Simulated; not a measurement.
input.yaml

```yaml
crystal:
  periodic: [false, false, false]
  atoms:
    - { symbol: Mg, position_ang: [0.1803, -1.9208, 0.1072] }
    - { symbol: H, position_ang: [-0.6257, -0.4822, -1.4601] }
    - { symbol: Cl, position_ang: [-0.0039, -3.0027, -1.8032] }
    - { symbol: H, position_ang: [-0.3853, 0.0599, -0.691] }
    - { symbol: Si, position_ang: [0.2009, 0.9185, 0.8779] }
    - { symbol: H, position_ang: [-1.1509, 1.5148, 0.8081] }
    - { symbol: H, position_ang: [1.0963, 1.6314, -0.0602] }
    - { symbol: H, position_ang: [0.6882, 1.2811, 2.2213] }
magnetization:
  spin_polarized: true
basis:
  gaussian: { orbitals: def2-SVP }
hamiltonian:
  xc: revpbe
  dispersion: d4
relax:
  f_tol: 0.15
  max_steps: 25
  restrain:
    - { distance: [0, 4], at: 2.52, k: 30.0 }
    - { distance: [3, 1], at: 0.62, k: 30.0 }
    - { distance: [0, 1], at: 3.02, k: 30.0 }
    - { distance: [3, 4], at: 2.72, k: 30.0 }
```

Launched with:

```bash
$ dft run input.yaml --threads 2 --pin off --max-ram 3072MiB --backend cpu --events-out ev --progress --plain --runs-dir out
```

Hardware: 2 threads of AMD EPYC 7B13 (Zen 3) (shared host).

**Question.** Roughly how long does this run take, and how much memory?

**Answer.** 22 s, with a peak of 0.19 GiB, for 13 ionic steps.
